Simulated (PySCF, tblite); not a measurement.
# C4H3N: changes of charge, part 3 of 3

tblite 0.8.0 and PySCF 2.14.0. Atoms count from 0. The steps go on from the part before.

## 26. Single point (C₄H₃N): TPSS-D3(BJ)/6-31G

Geometry: PBE0-D3(BJ)/def2-SVP, that of another charge or spin state.

The job: settings as JSON, then the geometry in Å.

```
{"job": {"kind": "sp", "xc": "TPSS", "basis": "6-31G", "d3": "d3bj", "grid": 3}, "charge": 0, "multiplicity": 1}
C     -1.689513     0.188644    -0.056742
C     -0.441904    -0.151625    -0.100102
C      0.862298    -0.524488    -0.151236
C      1.884133     0.336970     0.259466
N      2.747830     1.057001     0.584869
H     -2.062584     1.067982    -0.611391
H     -2.416448    -0.391186     0.539441
H      1.131803    -1.518760    -0.549752
```

Log:

```text
coarse grid: 33256 points
cycle   1  E = -208.8225709543  dE =  5.974e-01  |g| = 4.502e-01  |ddm| = 3.215e+00
cycle   2  E = -208.4554114815  dE =  3.672e-01  |g| = 1.257e+00  |ddm| = 1.799e+00
cycle   3  E = -208.8635621375  dE = -4.082e-01  |g| = 2.169e-01  |ddm| = 1.415e+00
cycle   4  E = -208.8765185626  dE = -1.296e-02  |g| = 2.541e-02  |ddm| = 2.537e-01
cycle   5  E = -208.8764999388  dE =  1.862e-05  |g| = 2.619e-02  |ddm| = 5.608e-02
cycle   6  E = -208.8767014224  dE = -2.015e-04  |g| = 6.075e-03  |ddm| = 3.106e-02
cycle   7  E = -208.8767120084  dE = -1.059e-05  |g| = 1.067e-03  |ddm| = 8.229e-03
cycle   8  E = -208.8767119898  dE =  1.867e-08  |g| = 1.035e-03  |ddm| = 2.168e-03
final grid: 99800 points
cycle   9  E = -208.8768317071  dE =  2.194e-06  |g| = 2.836e-03  |ddm| = 4.657e-03
cycle  10  E = -208.8768148462  dE =  1.686e-05  |g| = 7.813e-03  |ddm| = 1.229e-02
cycle  11  E = -208.8768341186  dE = -1.927e-05  |g| = 7.763e-04  |ddm| = 9.133e-03
cycle  12  E = -208.8768342656  dE = -1.469e-07  |g| = 8.300e-05  |ddm| = 6.616e-04
cycle  13  E = -208.8768342672  dE = -1.612e-09  |g| = 2.391e-05  |ddm| = 9.654e-05
converged SCF energy = -208.8768342672
```

Wall time 3.8 s (1 thread of Arm Neoverse V2, shared host); peak memory 0.45 GiB.

## 27. Single point (C₄H₃N+ (doublet), [CH2][C+]=CC#N): TPSS-D3(BJ)/6-31G

Geometry: PBE0-D3(BJ)/def2-SVP.

The job, as its differences from that of step 26:

```diff
@@ -1,2 +1,2 @@
-{"job": {"kind": "sp", "xc": "TPSS", "basis": "6-31G", "d3": "d3bj", "grid": 3}, "charge": 0, "multiplicity": 1}
+{"job": {"kind": "sp", "xc": "TPSS", "basis": "6-31G", "d3": "d3bj", "grid": 3}, "charge": 1, "multiplicity": 2}
 C     -1.689513     0.188644    -0.056742
```

Log:

```text
final grid: 99800 points
cycle   1  E = -208.4666364630  dE =  3.812e-02  |g| = 3.239e-01  |ddm| = 6.934e-01
cycle   2  E = -208.0888163444  dE =  3.778e-01  |g| = 8.571e-01  |ddm| = 1.161e+00
cycle   3  E = -208.5112411116  dE = -4.224e-01  |g| = 2.095e-01  |ddm| = 8.960e-01
cycle   4  E = -208.5288532133  dE = -1.761e-02  |g| = 8.008e-02  |ddm| = 2.306e-01
cycle   5  E = -208.5314033444  dE = -2.550e-03  |g| = 3.022e-02  |ddm| = 8.379e-02
cycle   6  E = -208.5317537153  dE = -3.504e-04  |g| = 1.780e-02  |ddm| = 5.363e-02
cycle   7  E = -208.5320082684  dE = -2.546e-04  |g| = 3.971e-03  |ddm| = 2.674e-02
cycle   8  E = -208.5320179269  dE = -9.658e-06  |g| = 8.180e-04  |ddm| = 4.424e-03
cycle   9  E = -208.5320190805  dE = -1.154e-06  |g| = 4.062e-04  |ddm| = 2.456e-03
cycle  10  E = -208.5320193257  dE = -2.452e-07  |g| = 1.701e-04  |ddm| = 1.141e-03
cycle  11  E = -208.5320193629  dE = -3.720e-08  |g| = 5.395e-05  |ddm| = 4.392e-04
cycle  12  E = -208.5320193642  dE = -1.276e-09  |g| = 3.702e-05  |ddm| = 9.787e-05
converged SCF energy = -208.5320193642
```

Wall time 7.5 s (1 thread of Arm Neoverse V2, shared host); peak memory 0.45 GiB.

## 28. Changes of charge: TPSS-D3(BJ)/6-31G

This step combines the energies above: geometries from PBE0-D3(BJ)/def2-SVP, zero-point and thermal terms from PBE0-D3(BJ)/def2-SVP.

The job: settings as JSON, then the geometry in Å.

```
{"job": {"kind": "rx", "dirs": [1], "geom": {"xc": "PBE0", "basis": "def2-SVP", "d3": "d3bj", "grid": 1}, "hess": 1, "level": {"xc": "TPSS", "basis": "6-31G", "d3": "d3bj", "grid": 3}}, "charge": 0, "multiplicity": 1}
C     -1.690751     0.164125    -0.001606
C     -0.434876    -0.160782    -0.109248
C      0.835372    -0.494383    -0.221488
C      1.894684     0.338339     0.251484
N      2.769520     0.999875     0.627876
H     -2.194765     0.735520    -0.788508
H     -2.272894    -0.118410     0.882176
H      1.118292    -1.443255    -0.693625
```

Output (the driver's rows laid out field by field):

```text
ionisation and electron attachment, TPSS-D3(BJ)/6-31G // PBE0-D3(BJ)/def2-SVP

row 1
  change                  oxidation
  charge                  1
  multiplicity            2
  vertical_ev             10.0203
  vertical_s2             0.756
  formula                 C4H3N
  smiles                  [CH2][C+]=CC#N
  kept                    yes
  pieces                  1
  point_group             C1
  adiabatic_electronic_ev 9.7307
  adiabatic_ev            9.6468
  free_energy_ev          9.6208
  s2                      0.758
  bonds_moved             1 2 1.318 1.357; 2 3 1.428 1.398; 3 4 1.16 1.171; 0 5 1.095 1.105
  spin_on                 1 C 0.305; 2 C 0.287; 4 N 0.278; 0 C 0.124
  charge_moved            4 N 0.223; 1 C 0.166; 2 C 0.163; 0 C 0.136
  vertical_back_ev        9.3829
  relaxation_parent_ev    0.3478
  relaxation_ion_ev       0.2896
  reorganisation_ev       0.6374
```

Run time: 33 s. Hardware: 1 thread of Arm Neoverse V2, shared host; peak memory 0.45 GiB.

Energy taken up on oxidation, or given off on reduction (eV; adiabatic with zero-point energy):

```csv
change,product,vertical,adiabatic,free energy,reorganisation,⟨S²⟩
oxidation (multiplicity 2),[CH2][C+]=CC#N,10.02,9.65,9.62,0.64,0.76
```

On oxidation to multiplicity 2 charge changes most on N4 (+0.22 e), C1 (+0.17 e), C2 (+0.16 e); the spin sits on C1 (0.30), C2 (0.29), N4 (0.28); the bond C1–C2 goes from 1.318 to 1.357 Å.

## 29. Single point (C₄H₃N): BLYP/pcseg-1

Geometry: PBE0-D3(BJ)/def2-SVP.

The job: settings as JSON, then the geometry in Å.

```
{"job": {"kind": "sp", "xc": "BLYP", "basis": "pcseg-1", "grid": 2}, "charge": 0, "multiplicity": 1}
C     -1.690751     0.164125    -0.001606
C     -0.434876    -0.160782    -0.109248
C      0.835372    -0.494383    -0.221488
C      1.894684     0.338339     0.251484
N      2.769520     0.999875     0.627876
H     -2.194765     0.735520    -0.788508
H     -2.272894    -0.118410     0.882176
H      1.118292    -1.443255    -0.693625
```

Log:

```text
coarse grid: 7272 points
cycle   1  E = -208.6977773591  dE =  5.714e-01  |g| = 4.474e-01  |ddm| = 3.566e+00
cycle   2  E = -208.3908126120  dE =  3.070e-01  |g| = 1.202e+00  |ddm| = 1.724e+00
cycle   3  E = -208.7325989755  dE = -3.418e-01  |g| = 2.634e-01  |ddm| = 1.312e+00
cycle   4  E = -208.7507677305  dE = -1.817e-02  |g| = 2.500e-02  |ddm| = 2.456e-01
cycle   5  E = -208.7507952982  dE = -2.757e-05  |g| = 2.257e-02  |ddm| = 5.837e-02
cycle   6  E = -208.7509491490  dE = -1.539e-04  |g| = 7.137e-03  |ddm| = 3.142e-02
cycle   7  E = -208.7509620408  dE = -1.289e-05  |g| = 1.515e-03  |ddm| = 7.169e-03
cycle   8  E = -208.7509625745  dE = -5.337e-07  |g| = 5.250e-04  |ddm| = 1.828e-03
final grid: 71944 points
cycle   9  E = -208.7999871868  dE = -1.536e-05  |g| = 5.169e-03  |ddm| = 2.410e-02
cycle  10  E = -208.7999802812  dE =  6.906e-06  |g| = 7.408e-03  |ddm| = 1.368e-02
cycle  11  E = -208.7999929759  dE = -1.269e-05  |g| = 3.092e-03  |ddm| = 8.698e-03
cycle  12  E = -208.7999950805  dE = -2.105e-06  |g| = 5.760e-04  |ddm| = 2.469e-03
cycle  13  E = -208.7999951609  dE = -8.037e-08  |g| = 1.402e-04  |ddm| = 5.944e-04
cycle  14  E = -208.7999951657  dE = -4.764e-09  |g| = 4.759e-05  |ddm| = 1.592e-04
converged SCF energy = -208.7999951657
```

It took 3.2 s on 1 thread of Arm Neoverse V2, shared host; peak memory 0.45 GiB.

## 30. Single point (C4H3N+ (doublet)): BLYP/pcseg-1

Geometry: PBE0-D3(BJ)/def2-SVP, that of another charge or spin state.

The job, as its differences from that of step 29:

```diff
@@ -1,2 +1,2 @@
-{"job": {"kind": "sp", "xc": "BLYP", "basis": "pcseg-1", "grid": 2}, "charge": 0, "multiplicity": 1}
+{"job": {"kind": "sp", "xc": "BLYP", "basis": "pcseg-1", "grid": 2}, "charge": 1, "multiplicity": 2}
 C     -1.690751     0.164125    -0.001606
```

Log:

```text
final grid: 71944 points
cycle   1  E = -208.4297974937  dE =  5.587e-10  |g| = 4.272e-05  |ddm| = 6.751e-05
converged SCF energy = -208.4297974937
```

Run time: 13 s. Hardware: 1 thread of Arm Neoverse V2, shared host; peak memory 0.45 GiB.

## 31. Single point (C₄H₃N): BLYP/pcseg-1

Geometry: PBE0-D3(BJ)/def2-SVP, that of another charge or spin state.

The job: settings as JSON, then the geometry in Å.

```
{"job": {"kind": "sp", "xc": "BLYP", "basis": "pcseg-1", "grid": 2}, "charge": 0, "multiplicity": 1}
C     -1.689513     0.188644    -0.056742
C     -0.441904    -0.151625    -0.100102
C      0.862298    -0.524488    -0.151236
C      1.884133     0.336970     0.259466
N      2.747830     1.057001     0.584869
H     -2.062584     1.067982    -0.611391
H     -2.416448    -0.391186     0.539441
H      1.131803    -1.518760    -0.549752
```

Log:

```text
coarse grid: 7272 points
cycle   1  E = -208.6849359333  dE =  5.545e-01  |g| = 4.472e-01  |ddm| = 3.536e+00
cycle   2  E = -208.3117411159  dE =  3.732e-01  |g| = 1.275e+00  |ddm| = 1.889e+00
cycle   3  E = -208.7195644406  dE = -4.078e-01  |g| = 2.690e-01  |ddm| = 1.473e+00
cycle   4  E = -208.7390737031  dE = -1.951e-02  |g| = 2.898e-02  |ddm| = 2.618e-01
cycle   5  E = -208.7389290399  dE =  1.447e-04  |g| = 3.475e-02  |ddm| = 7.454e-02
cycle   6  E = -208.7393273523  dE = -3.983e-04  |g| = 6.577e-03  |ddm| = 4.324e-02
cycle   7  E = -208.7393373247  dE = -9.972e-06  |g| = 2.170e-03  |ddm| = 7.157e-03
final grid: 71944 points
cycle   8  E = -208.7875845857  dE = -2.899e-06  |g| = 8.241e-03  |ddm| = 2.317e-02
cycle   9  E = -208.7874608494  dE =  1.237e-04  |g| = 2.329e-02  |ddm| = 2.966e-02
cycle  10  E = -208.7875962687  dE = -1.354e-04  |g| = 4.933e-03  |ddm| = 2.399e-02
cycle  11  E = -208.7876020909  dE = -5.822e-06  |g| = 1.566e-03  |ddm| = 4.610e-03
cycle  12  E = -208.7876026759  dE = -5.849e-07  |g| = 1.409e-04  |ddm| = 1.408e-03
cycle  13  E = -208.7876026809  dE = -5.003e-09  |g| = 6.393e-05  |ddm| = 2.539e-04
converged SCF energy = -208.7876026809
```

Run time: 3 s. Hardware: 1 thread of Arm Neoverse V2, shared host; peak memory 0.45 GiB.

## 32. Single point (C4H3N+ (doublet), [CH2][C+]=CC#N): BLYP/pcseg-1

Geometry: PBE0-D3(BJ)/def2-SVP.

The job, as its differences from that of step 31:

```diff
@@ -1,2 +1,2 @@
-{"job": {"kind": "sp", "xc": "BLYP", "basis": "pcseg-1", "grid": 2}, "charge": 0, "multiplicity": 1}
+{"job": {"kind": "sp", "xc": "BLYP", "basis": "pcseg-1", "grid": 2}, "charge": 1, "multiplicity": 2}
 C     -1.689513     0.188644    -0.056742
```

Log:

```text
final grid: 71944 points
cycle   1  E = -208.3650122775  dE =  4.623e-02  |g| = 3.513e-01  |ddm| = 6.073e-01
cycle   2  E = -207.9430266318  dE =  4.220e-01  |g| = 8.932e-01  |ddm| = 1.084e+00
cycle   3  E = -208.4109872251  dE = -4.680e-01  |g| = 2.459e-01  |ddm| = 8.982e-01
cycle   4  E = -208.4336759063  dE = -2.269e-02  |g| = 1.081e-01  |ddm| = 2.614e-01
cycle   5  E = -208.4380545025  dE = -4.379e-03  |g| = 4.491e-02  |ddm| = 1.156e-01
cycle   6  E = -208.4386787799  dE = -6.243e-04  |g| = 3.022e-02  |ddm| = 8.306e-02
cycle   7  E = -208.4393900384  dE = -7.113e-04  |g| = 4.439e-03  |ddm| = 4.199e-02
cycle   8  E = -208.4394000893  dE = -1.005e-05  |g| = 1.594e-03  |ddm| = 5.049e-03
cycle   9  E = -208.4394016285  dE = -1.539e-06  |g| = 6.188e-04  |ddm| = 2.594e-03
cycle  10  E = -208.4394019910  dE = -3.624e-07  |g| = 9.205e-05  |ddm| = 9.880e-04
cycle  11  E = -208.4394020025  dE = -1.157e-08  |g| = 5.672e-05  |ddm| = 2.350e-04
cycle  12  E = -208.4394020041  dE = -1.528e-09  |g| = 5.386e-05  |ddm| = 1.019e-04
converged SCF energy = -208.4394020041
```

Wall time 5 s (1 thread of Arm Neoverse V2, shared host); peak memory 0.45 GiB.

## 33. Changes of charge: BLYP/pcseg-1

This step combines the energies above: geometries from PBE0-D3(BJ)/def2-SVP, zero-point and thermal terms from PBE0-D3(BJ)/def2-SVP.

The job: settings as JSON, then the geometry in Å.

```
{"job": {"kind": "rx", "dirs": [1], "geom": {"xc": "PBE0", "basis": "def2-SVP", "d3": "d3bj", "grid": 1}, "hess": 1, "level": {"xc": "BLYP", "basis": "pcseg-1"}}, "charge": 0, "multiplicity": 1}
C     -1.690751     0.164125    -0.001606
C     -0.434876    -0.160782    -0.109248
C      0.835372    -0.494383    -0.221488
C      1.894684     0.338339     0.251484
N      2.769520     0.999875     0.627876
H     -2.194765     0.735520    -0.788508
H     -2.272894    -0.118410     0.882176
H      1.118292    -1.443255    -0.693625
```

Output (the driver's rows laid out field by field):

```text
ionisation and electron attachment, BLYP/pcseg-1 // PBE0-D3(BJ)/def2-SVP

row 1
  change                  oxidation
  charge                  1
  multiplicity            2
  vertical_ev             10.0736
  vertical_s2             0.754
  formula                 C4H3N
  smiles                  [CH2][C+]=CC#N
  kept                    yes
  pieces                  1
  point_group             C1
  adiabatic_electronic_ev 9.8122
  adiabatic_ev            9.7283
  free_energy_ev          9.7024
  s2                      0.755
  bonds_moved             1 2 1.318 1.357; 2 3 1.428 1.398; 3 4 1.16 1.171; 0 5 1.095 1.105
  spin_on                 1 C 0.293; 4 N 0.278; 2 C 0.269; 0 C 0.129
  charge_moved            4 N 0.225; 1 C 0.166; 2 C 0.16; 0 C 0.138
  vertical_back_ev        9.475
  relaxation_parent_ev    0.3372
  relaxation_ion_ev       0.2614
  reorganisation_ev       0.5986
```

Run time: 24 s. Hardware: 1 thread of Arm Neoverse V2, shared host; peak memory 0.45 GiB.

Energy taken up on oxidation, or given off on reduction (eV; adiabatic with zero-point energy):

```csv
change,product,vertical,adiabatic,free energy,reorganisation,⟨S²⟩
oxidation (multiplicity 2),[CH2][C+]=CC#N,10.07,9.73,9.70,0.60,0.76
```

On oxidation to multiplicity 2 charge changes most on N4 (+0.23 e), C1 (+0.17 e), C2 (+0.16 e); the spin sits on C1 (0.29), N4 (0.28), C2 (0.27); the bond C1–C2 goes from 1.318 to 1.357 Å.

## 34. Summary of results

This closing draws on all 3 parts.

| quantity | value |
| --- | --- |
| strongest single infrared mode (GFN2-xTB) | 2072 cm⁻¹, 284 km/mol |
| zero-point energy (GFN2-xTB) | 33.3 kcal/mol |
| point group | Cs |
| rotational constants (main isotopes) | 25.93, 2.68, 2.47 GHz |
| ionisation energy (wB97X-D3(BJ)/ma-def2-TZVP) | vertical 10.44 eV, adiabatic 10.18 eV |
| ionisation energy (BLYP-D3(BJ)/def2-SV(P)) | vertical 9.96 eV, adiabatic 9.61 eV |
| ionisation energy (TPSS-D3(BJ)/6-31G) | vertical 10.02 eV, adiabatic 9.65 eV |
| ionisation energy (BLYP/pcseg-1) | vertical 10.07 eV, adiabatic 9.73 eV |

What this shows: No mode is imaginary among the 18: a minimum at this level. The strongest single mode, at 2072 cm⁻¹, moves mainly C1. GFN2-xTB is a fitted tight-binding method: band positions and strengths are rough. Its intensities can rank the bands wrongly. Relaxing lowered the energy by 0.049 eV in 2 steps; the close pair that moved most is C2–C3, from 1.410 to 1.428 Å (PBE0/def2-SVP). At wB97X-D3(BJ)/ma-def2-TZVP, relaxation with the zero-point term after oxidation moves the energy taken up from 10.44 eV (vertical) to 10.18 eV (adiabatic, with zero-point energy).
